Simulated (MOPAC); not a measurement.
# C3H8OS (SMILES COCSC): PM6-D3

Aim: the vertical ionisation energy of C3H8OS at PM6-D3, from 2 runs. 

Program for the calculation: MOPAC 23.2.5.

3 further runs of the same task are left out: 2 that didn't finish, 1 set aside as unsound or not needed.

## 1. The system as given

C3H8OS has 13 atoms, charge 0, and is taken as a singlet. As SMILES, `COCSC`. The shape was relaxed beforehand at PM6-D3. This is one conformer, not always the lowest.

Bond lengths: C1–O2 1.444 Å, O2–C3 1.414 Å, C3–S4 1.834 Å, S4–C5 1.806 Å, C1–H6 1.093 Å, C1–H7 1.096 Å, C1–H8 1.097 Å, C3–H9 1.106 Å, C3–H10 1.102 Å, C5–H11 1.096 Å, C5–H12 1.101 Å, C5–H13 1.095 Å. Some angles: C1–O2–C3 115.3°, O2–C3–S4 110.2°, C3–S4–C5 101.4°, O2–C1–H6 110.5°, O2–C1–H7 110.6°, O2–C1–H8 102.3°, O2–C3–H9 102.8°, O2–C3–H10 113.1°, S4–C3–H9 111.5°, S4–C3–H10 107.7°.

## 2. The harmonic vibrations at PM6-D3

Input file calc.mop:

```
singlet thermo(200,600,200) force pm6-d3 threads=1 aux(precision=6)
C3H8OS frequencies

C -1.317964 1 1.106228 1 0.807692 1
O 0.031405 1 1.118400 1 0.293060 1
C 0.896149 1 0.145101 1 0.843752 1
S 0.476204 1 -1.516384 1 0.190664 1
C 0.428701 1 -1.200926 1 -1.587351 1
H -1.319274 1 1.303371 1 1.883047 1
H -1.808684 1 0.153576 1 0.579271 1
H -1.786187 1 1.929934 1 0.255779 1
H 1.892283 1 0.477540 1 0.496980 1
H 0.845619 1 0.095328 1 1.943964 1
H -0.197295 1 -1.963866 1 -2.065033 1
H -0.007865 1 -0.211825 1 -1.793952 1
H 1.430136 1 -1.239264 1 -2.028425 1
```

Launch:

```console
$ mopac calc.mop
```

calc.out:

```text
MOPAC v23.2.5
PM6-D3 CALCULATION RESULTS
[...]
           Empirical Formula: C3 H8 O S  =    13 atoms
      MOLECULAR POINT GROUP   :   C1
[...]
 DIPOLE           X         Y         Z       TOTAL
 POINT-CHG.    -0.804    -0.167    -0.550     0.988
 HYBRID         0.217    -0.515     0.248     0.611
 SUM           -0.587    -0.682    -0.302     0.949
          GRADIENT NORM =   0.08091
[...]
          ZERO POINT ENERGY      61.121 KCAL/MOL
[...]
 FREQUENCY            60.17         S  4 -- C  5         +16.1% (862.2%)      0.2%
[...]
 FREQUENCY           100.88         C  5 -- H 13         +18.7% (430.6%)      3.2%
[...]
 FREQUENCY          2684.44         C  1 -- H  8         +50.1% ( 72.9%)     99.2%
[...]
 FREQUENCY          2704.71         C  3 -- H  9         +63.0% ( 78.2%)     97.8%
[...]
 FREQUENCY          2755.14         C  1 -- H  8         +45.8% ( 65.1%)     97.6%
[...]
 FREQUENCY          2766.08         C  5 -- H 13         +37.8% ( 59.1%)     96.8%
[...]
   TEMP. (K)   PARTITION FUNCTION   H.O.F.    ENTHALPY  HEAT CAPACITY ENTROPY
                                   KCAL/MOL   CAL/MOLE    CAL/K/MOL  CAL/K/MOL
 298.00  VIB.     0.1196D+03                  2929.8621    18.3574    19.3384
         ROT.     0.1399D+06                   888.2803     2.9808    26.5265
         INT.     0.1673D+08                  3818.1424    21.3382    45.8648
         TRA.     0.8553D+27                  1480.4672     4.9680    39.4723
         TOT.                      -48.431    5298.6096    26.3062    85.3371
 200.00  VIB.     0.2229D+02                  1421.6539    12.6602    13.2766
         ROT.     0.7692D+05                   596.1613     2.9808    25.3378
[...]
           FORCE CONSTANT IN CARTESIAN COORDINATES (Millidynes/A)
    ATOM   CHEMICAL       X               Y               Z
   NUMBER   SYMBOL  FORCE CONSTANT  FORCE CONSTANT  FORCE CONSTANT
      1       C        6.465805        6.660065        6.095560
      2       O        7.005261        5.811373        0.990099
      3       C        6.386199        6.268673        4.633837
      4       S        1.016985        3.306998        4.041789
      5       C        5.692990        5.234961        5.601878
      6       H        1.225211        1.250640        2.888693
      7       H        1.237166        1.200927        2.915617
      8       H        0.947540        3.896579        0.519810
      9       H        3.786800        0.820680        0.757176
     10       H        1.117915        2.027806        2.198598
[...]
 * JOB ENDED NORMALLY *
[...]
```

Wall time 0.32 s (1 thread of Arm Neoverse V2, shared host).

## 3. The doublet cation: the energy at PM6-D3

Input file c3h8os.mop:

```
PM6-D3 CHARGE=1 1SCF UHF DISP THREADS=1 AUX(PRECISION=6)
job C3H8OS

C -1.317964 1 1.106228 1 0.807692 1
O 0.031405 1 1.118400 1 0.293060 1
C 0.896149 1 0.145101 1 0.843752 1
S 0.476204 1 -1.516384 1 0.190664 1
C 0.428701 1 -1.200926 1 -1.587351 1
H -1.319274 1 1.303371 1 1.883047 1
H -1.808684 1 0.153576 1 0.579271 1
H -1.786187 1 1.929934 1 0.255779 1
H 1.892283 1 0.477540 1 0.496980 1
H 0.845619 1 0.095328 1 1.943964 1
H -0.197295 1 -1.963866 1 -2.065033 1
H -0.007865 1 -0.211825 1 -1.793952 1
H 1.430136 1 -1.239264 1 -2.028425 1
```

Launch:

```console
$ mopac c3h8os.mop
```

c3h8os.out (excerpt; [...] marks lines left out):

```text
MOPAC v23.2.5
PM6-D3 CALCULATION RESULTS
[...]
           Empirical Formula: C3 H8 O S  =    13 atoms
      MOLECULAR POINT GROUP   :   C1
[...]
     SCF FIELD WAS ACHIEVED
[...]
                              SUM =        145.19515 KCAL/MOL = FINAL HEAT OF FORMATION
          TOTAL ENERGY            =       -933.80628 EV
          ELECTRONIC ENERGY       =      -3454.12058 EV
          CORE-CORE REPULSION     =       2520.31430 EV
          COSMO AREA              =        129.51 SQUARE ANGSTROMS
          COSMO VOLUME            =        120.72 CUBIC ANGSTROMS
          IONIZATION POTENTIAL    =         14.811095 EV
          ALPHA SOMO LUMO (EV)    =        -14.855 -5.960
          BETA  SOMO LUMO (EV)    =        -14.811 -7.988
          NO. OF ALPHA ELECTRONS  =         16
          NO. OF BETA  ELECTRONS  =         15
          MOLECULAR WEIGHT        =         92.1556         POINT GROUP:  C1
[...]
                             CARTESIAN COORDINATES
   1    C       -1.317964000     1.106228000     0.807692000
[...]
              NET ATOMIC CHARGES AND DIPOLE CONTRIBUTIONS
  ATOM NO.   TYPE          CHARGE      No. of ELECS.   s-Pop       p-Pop       d-Pop
    1          C          -0.226620        4.2266     1.10993     3.11668
    2          O          -0.320374        6.3204     1.86049     4.45988
    3          C          -0.157226        4.1572     1.14529     3.01194
    4          S           0.680297        5.3197     1.90600     3.24351     0.17019
    5          C          -0.612283        4.6123     1.12241     3.48988
    6          H           0.163431        0.8366     0.83657
    7          H           0.133723        0.8663     0.86628
    8          H           0.198101        0.8019     0.80190
    9          H           0.220654        0.7793     0.77935
   10          H           0.196002        0.8040     0.80400
   11          H           0.236274        0.7637     0.76373
   12          H           0.246366        0.7536     0.75363
[...]
 DIPOLE           X         Y         Z       TOTAL
 POINT-CHG.     0.560    -3.281     0.389     3.351
 HYBRID         0.007     0.096    -0.494     0.503
 SUM            0.567    -3.185    -0.105     3.236
[...]
                    (S**2)  =    0.760825
[...]
 * JOB ENDED NORMALLY *
[...]
```

Run time: 0.04 s. Hardware: 1 thread of Arm Neoverse V2, shared host.

## 4. Outcome

Level: PM6-D3.

```
                                          quantity           value
                  run 2, PM6-D3: heat of formation  -48.4 kcal/mol
         run 2, PM6-D3: lowest harmonic wavenumber         60 cm⁻¹
        run 2, PM6-D3: highest harmonic wavenumber       2766 cm⁻¹
                  run 2, PM6-D3: zero-point energy    255.7 kJ/mol
                      doublet cation: total energy    -34.31675 Eh
        doublet cation: HOMO energy (over α and β)       -14.81 eV
        doublet cation: LUMO energy (over α and β)        -7.99 eV
                 doublet cation: dispersion energy   -11.15 kJ/mol
                 doublet cation: heat of formation  145.2 kcal/mol
                              doublet cation: ⟨S²⟩           0.761
vertical ionisation energy (to the doublet cation)        8.396 eV
```

What this shows: The vertical ionisation energy comes to 8.40 eV (194 kcal/mol). All 33 modes (run 2, PM6-D3) are real, so the shape is a minimum at this level.
